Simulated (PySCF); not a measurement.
**One shape, several levels: doublet CH4S+**

Aim: a comparison of 4 runs (U-revPBE/cc-pVTZ, UBLYP/cc-pVTZ, UPBE/cc-pVTZ, USVWN5/cc-pVTZ) of doublet CH4S+. The job is set up through a Python script.

The results are computed with PySCF 2.14.0.

2 further runs of the same task are left out: 2 set aside as unsound or not needed.

## Step 1: The molecule

The species is CH4S+ (6 atoms), meant as a doublet with charge +1. SMILES of the parent species: `CS`. The coordinates come from a PBE0-D4/def2-TZVP relaxation. That shape belongs to the parent species and isn't relaxed for this state.

Bond lengths: C1–S2 1.806 Å, C1–H3 1.089 Å, C1–H4 1.090 Å, C1–H5 1.089 Å, S2–H6 1.342 Å. Angles: C1–S2–H6 97.1°, S2–C1–H3 111.5°, S2–C1–H4 106.2°, S2–C1–H5 111.5°, H3–C1–H4 108.6°, H3–C1–H5 110.3°, H4–C1–H5 108.6°.

## Step 2: The energy at U-revPBE/cc-pVTZ (run 1)

calc.py reads:

```python
from pyscf import gto, dft

system = gto.M(
    atom=[
    ('C', (-0.144730, -0.282510, -0.375110)),
    ('S', (0.565000, 0.041950, 1.253720)),
    ('H', (-1.183620, 0.040360, -0.430010)),
    ('H', (-0.109440, -1.363350, -0.511920)),
    ('H', (0.439040, 0.186520, -1.166170)),
    ('H', (0.433740, 1.377050, 1.229490)),
],
    charge=1,
    basis='cc-pvtz',
    verbose=3,
    spin=1,
    max_memory=1860,
)

mf = dft.UKS(system, xc='revpbe')
mf.grids.level = 5
mf.conv_tol = 1e-10
mf.kernel()
if not mf.converged:
    mf = mf.newton().run(mf.mo_coeff, mf.mo_occ)

etot = mf.e_tot
print('E(%s) = %.9f' % ('REVPBE', etot))
```

Command:

```sh
$ OMP_NUM_THREADS=1 python calc.py
```

Log:

```text
WARN: HOMO -0.26587044820103 >= LUMO -0.265870448201033

converged SCF energy = -438.308487596937  <S^2> = 0.75429227  2S+1 = 2.0042877
E(REVPBE) = -438.308487597
```

Run time: 28 s. Hardware: 1 thread of Arm Neoverse V2, shared host; peak memory 0.66 GiB.

## Step 3: The energy at UBLYP/cc-pVTZ (run 2)

start.xyz reads:

```xyz
6

C     -0.144730    -0.282510    -0.375110
S      0.565000     0.041950     1.253720
H     -1.183620     0.040360    -0.430010
H     -0.109440    -1.363350    -0.511920
H      0.439040     0.186520    -1.166170
H      0.433740     1.377050     1.229490
```

job.py reads:

```python
from pyscf import gto, dft

mol = gto.M(
    atom='start.xyz',
    max_memory=1860,
    spin=1,
    verbose=3,
    basis='cc-pvtz',
    charge=1,
)

mf = dft.UKS(mol)
mf.xc = 'blyp'
mf.grids.level = 5
mf.conv_tol = 1e-10
mf.kernel()
if not mf.converged:
    mf = mf.newton().run(mf.mo_coeff, mf.mo_occ)

e_tot = mf.e_tot
print(f'total energy: {e_tot:.8f} hartree')
```

Command:

```sh
$ OMP_NUM_THREADS=1 python job.py
```

Log:

```text
WARN: HOMO -0.258980811640905 >= LUMO -0.258980811640908

converged SCF energy = -438.363984906771  <S^2> = 0.75325353  2S+1 = 2.0032509
total energy: -438.36398491 hartree
```

Wall time 28 s (1 thread of Arm Neoverse V2, shared host); peak memory 0.66 GiB.

Run 3 isn't shown in full; the table further down has it.

## Step 4: The energy at USVWN5/cc-pVTZ (run 4)

calc.py reads:

```python
from pyscf import gto, dft

mol = gto.M(
    atom='''
C   -0.144730  -0.282510  -0.375110
S    0.565000   0.041950   1.253720
H   -1.183620   0.040360  -0.430010
H   -0.109440  -1.363350  -0.511920
H    0.439040   0.186520  -1.166170
H    0.433740   1.377050   1.229490
''',
    basis='cc-pvtz',
    charge=1,
    verbose=3,
    max_memory=1860,
    spin=1,
)

mf = dft.UKS(mol)
mf.xc = 'svwn'
mf.conv_tol = 1e-10
mf.grids.level = 5
mf.kernel()
if not mf.converged:
    mf = mf.newton().run(mf.mo_coeff, mf.mo_occ)

e_final = mf.e_tot
print(f'total energy: {e_final:.8f} hartree')
```

Command:

```sh
$ OMP_NUM_THREADS=1 python calc.py
```

Log:

```text
converged SCF energy = -436.617678650213  <S^2> = 0.75186279  2S+1 = 2.0018619
total energy: -436.61767865 hartree
```

It took 20 s on 1 thread of Arm Neoverse V2, shared host; peak memory 0.45 GiB.

## Step 5: All runs side by side

| run | level | energy (Eh) | HOMO energy (eV) | LUMO energy (eV) | ⟨S²⟩ | wall time |
| --- | --- | --- | --- | --- | --- | --- |
| 1 | U-revPBE/cc-pVTZ | -438.308488 | -14.70 | -12.87 | 0.754 | 28 s |
| 2 | UBLYP/cc-pVTZ | -438.363985 | -14.51 | -12.94 | 0.753 | 28 s |
| 3 | UPBE/cc-pVTZ | -438.156938 | -14.70 | -12.96 | 0.754 | 28 s |
| 4 | USVWN5/cc-pVTZ | -436.617679 | -14.58 | -13.33 | 0.752 | 20 s |

## Step 6: Outcome

| quantity | value |
| --- | --- |
| run 4: total energy | -436.61768 Eh |
| run 4: HOMO energy (highest over α and β) | -14.58 eV |
| run 4: LUMO energy (lowest over α and β) | -13.33 eV |
| run 4: ⟨S²⟩ | 0.752 |

What this shows: Totals of different functionals can't be ranked against each other. All runs together took 1.7 min, the longest 28 s.
